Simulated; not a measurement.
Gas-phase reaction in SMILES: [C](Cl)(Cl)Cl -> Cl[C-](Cl)Cl (an electron is taken up)

Quantity: adiabatic electron affinity (0 K, with zero-point energies), in eV. Positive where the reaction releases energy. Terms: 6-31G* and kin with 6d, 5d where marked; open shells spin-unrestricted; 6-311+G** with 5d, 6d on Na to Ar; valence correlation only; non-relativistic; LANL2DZ with its own core potentials from Na on; no spin-orbit coupling; dispersion terms only where a functional's name holds one. CBS marks a two-point X^-3 extrapolation of the correlation energy; Hartree-Fock from the larger set. [CCSD(T)-MP2]/basis is that difference in the basis named. First-principles rows: single points at B3LYP-D3(BJ) geometries, with unscaled harmonic terms from B3LYP/6-31G* at its own minima. Anions need diffuse functions, which STO-3G, LANL2DZ, def2-SVP, cc-pVDZ and Pople sets without + lack.

Coupled cluster is a level with limits of its own, used here on species with T1 under 0.025 (0.045 for open shells) and stable references: RI-MP2/CBS(aug-cc-pV(T+d)Z,aug-cc-pV(Q+d)Z)+[CCSD(T)-MP2]/aug-cc-pV(D+d)Z.

Value to compare with, RI-MP2/CBS(aug-cc-pV(T+d)Z,aug-cc-pV(Q+d)Z)+[CCSD(T)-MP2]/aug-cc-pV(D+d)Z: 2.13 eV.

```json
[
 {"level": "B3LYP/STO-3G", "program": "unnamed code", "adiabatic electron affinity (0 K, with zero-point energies) (eV)": "0.51", "difference": "-1.62"},
 {"level": "B3LYP/3-21G", "program": "unnamed code", "adiabatic electron affinity (0 K, with zero-point energies) (eV)": "2.99", "difference": "0.86"},
 {"level": "B3LYP/LANL2DZ", "program": "unnamed code", "adiabatic electron affinity (0 K, with zero-point energies) (eV)": "2.73", "difference": "0.60"},
 {"level": "B3LYP/6-31G", "program": "unnamed code", "adiabatic electron affinity (0 K, with zero-point energies) (eV)": "2.73", "difference": "0.60"},
 {"level": "B3LYP/6-31G*", "program": "unnamed code", "adiabatic electron affinity (0 K, with zero-point energies) (eV)": "1.88", "difference": "-0.25"},
 {"level": "B3LYP/6-31+G*", "program": "unnamed code", "adiabatic electron affinity (0 K, with zero-point energies) (eV)": "2.22", "difference": "0.09"},
 {"level": "B3LYP/def2-SVP", "program": "unnamed code", "adiabatic electron affinity (0 K, with zero-point energies) (eV)": "1.42", "difference": "-0.71"},
 {"level": "B3LYP/cc-pVDZ", "program": "unnamed code", "adiabatic electron affinity (0 K, with zero-point energies) (eV)": "1.91", "difference": "-0.22"},
 {"level": "B3LYP/6-311+G**", "program": "unnamed code", "adiabatic electron affinity (0 K, with zero-point energies) (eV)": "2.26", "difference": "0.13"},
 {"level": "B3LYP/def2-TZVPD", "program": "unnamed code", "adiabatic electron affinity (0 K, with zero-point energies) (eV)": "2.07", "difference": "-0.06"}
]
```

Among the 9 habitual levels, B3LYP/STO-3G lies farthest from RI-MP2/CBS(aug-cc-pV(T+d)Z,aug-cc-pV(Q+d)Z)+[CCSD(T)-MP2]/aug-cc-pV(D+d)Z (-1.62 eV); 5 of 9 lie above it, and their mean absolute difference is 0.56 eV, the median 0.60. One case shows no general order.

The sets are all those run for this method; runs whose electronic state is in doubt are left out.
